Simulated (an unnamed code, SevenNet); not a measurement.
**How the bulk modulus B0 of chalcopyrite ZnSiP2 moves with the method**

No measured value is used here.

```tsv
level (code)	value (GPa)	cell (Å³/atom)
SevenNet-l3i5 (SevenNet)	79.1	19.36
LDA (unnamed code)	(withheld)	18.26
PBE (unnamed code)	(withheld)	19.34
PBE-D3(BJ) (unnamed code)	92.6	18.66
r²SCAN-D4 (unnamed code)	96.2	18.71
r²SCAN+rVV10 (unnamed code)	96.1	18.77
```

What belongs in the gaps?


- LDA (unnamed code), value (GPa): 98.0
- PBE (unnamed code), value (GPa): 84.3

Each level is taken at its own relaxed cell. Cutoffs differ between the levels. The unnamed code's density-functional and Hartree–Fock values are scalar-relativistic unless marked +SOC, with PAW data made under PBE.

Machine-learned potentials (SevenNet-l3i5) are trained on DFT data, which may include these solids.
